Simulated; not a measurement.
in.yaml

```yaml
crystal:
  periodic: [false, false, false]
  atoms:
    - {symbol: Al, position_ang: [-0.015433, -0.009008, 1.623840]}
    - {symbol: O, position_ang: [-0.016266, -0.025151, -0.202713]}
    - {symbol: C, position_ang: [0.031698, 0.034159, -1.421127]}
basis:
  gaussian: {orbitals: cc-pVDZ}
magnetization: {spin_polarized: true, initial_magnetization: 3}
correlation: {method: bccd_t, electrons: outside_noble_gas}
scf: {lower_state_search: off}
output: {forces: true}
```

```sh
$ dft run in.yaml --threads 1 --pin off --events-out ev --progress --plain --max-ram 2393MiB
```

The program prints:

```
these checks for a lower state are left out or cut short: starts, cluster_reference, orbital_swaps, neighbouring_geometries, increment
444 factors; integrals over basis functions are off by at most 1.1e-3 eV
mean field evaluation 1: about -9638.0042 eV, gradient 2.4e1 eV
mean field evaluation 2: about -9638.0094 eV, gradient 2.4e1 eV
mean field evaluation 4: about -9643.4856 eV, gradient 6.1e0 eV
mean field evaluation 8: about -9643.9626 eV, gradient 3.4e0 eV
mean field evaluation 16: about -9646.6914 eV, gradient 2.0e-3 eV
mean field -9646.69140451 eV, -354.5093703536 hartree, gradient 1.1e-6 eV, S^2 3.787247; 0 other end points of the search recorded, 0 dependent functions left out
7 core orbitals not correlated: weight in the atoms' cores, before any rotation towards them, 1.000 or more for the frozen orbitals, at most 0.000 for the correlated occupied ones
reference -9646.69140451 eV, -354.5093703536 hartree; 8, 5 occupied and 31, 34 virtual orbitals, 444 factors
second order -8.52093523 eV of doubles, -0.00000000 eV of singles
cycle   1  -8.33105554 eV  change    1.9e-1 eV  update   1.3e-1
cycle   2  -8.75134243 eV  change   -4.2e-1 eV  update   6.0e-2
cycle   3  -8.90671333 eV  change   -1.6e-1 eV  update   4.0e-2
cycle   4  -8.89801701 eV  change    8.7e-3 eV  update   1.9e-2
cycle   5  -8.88358253 eV  change    1.4e-2 eV  update   1.0e-2
cycle   6  -8.88631130 eV  change   -2.7e-3 eV  update   4.4e-3
cycle   7  -8.88550379 eV  change    8.1e-4 eV  update   2.5e-3
cycle   8  -8.88530607 eV  change    2.0e-4 eV  update   1.3e-3
cycle   9  -8.88672444 eV  change   -1.4e-3 eV  update   8.4e-4
cycle  10  -8.88641030 eV  change    3.1e-4 eV  update   3.2e-4
cycle  11  -8.88636576 eV  change    4.5e-5 eV  update   1.4e-4
cycle  12  -8.88647116 eV  change   -1.1e-4 eV  update   7.8e-5
cycle  13  -8.88637258 eV  change    9.9e-5 eV  update   5.4e-5
cycle  14  -8.88642866 eV  change   -5.6e-5 eV  update   3.6e-5
cycle  15  -8.88640240 eV  change    2.6e-5 eV  update   2.3e-5
cycle  16  -8.88639438 eV  change    8.0e-6 eV  update   1.8e-5
cycle  17  -8.88640448 eV  change   -1.0e-5 eV  update   1.3e-5
cycle  18  -8.88639974 eV  change    4.7e-6 eV  update   7.2e-6
cycle  19  -8.88640105 eV  change   -1.3e-6 eV  update   2.3e-6
cycle  20  -8.88640061 eV  change    4.4e-7 eV  update   8.9e-7
cycle  21  -8.88639991 eV  change    7.0e-7 eV  update   4.5e-7
cycle  22  -8.88639992 eV  change   -1.3e-8 eV  update   2.3e-7
cycle  23  -8.88639990 eV  change    2.3e-8 eV  update   1.3e-7
perturbative correction -0.46412101 eV, -0.0170561325 hartree
the calculation of the forces begins
Total energy: -9656.04192542 eV, -354.8529956588 hartree
Atom 0 at    -0.015433    -0.009008     1.623840 Å, force    -0.032384    -0.036347     1.274636 eV/Å
Atom 1 at    -0.016266    -0.025151    -0.202713 Å, force     0.177826     0.226462    -3.713899 eV/Å
Atom 2 at     0.031698     0.034159    -1.421127 Å, force    -0.145442    -0.190115     2.439263 eV/Å
Dipole moment:     0.003992     0.005687    -0.009614 e Å
Checks for a lower state left out: starts, cluster_reference, orbital_swaps, neighbouring_geometries, increment
```

Forces (eV/Å):
```
Al  -0.032 -0.036  1.275
O    0.178  0.226 -3.714
C   -0.145 -0.190  2.439
```

Ran on 1 thread of Arm Neoverse V2, shared host: 5.5 s wall, 0.19 GiB peak host memory.
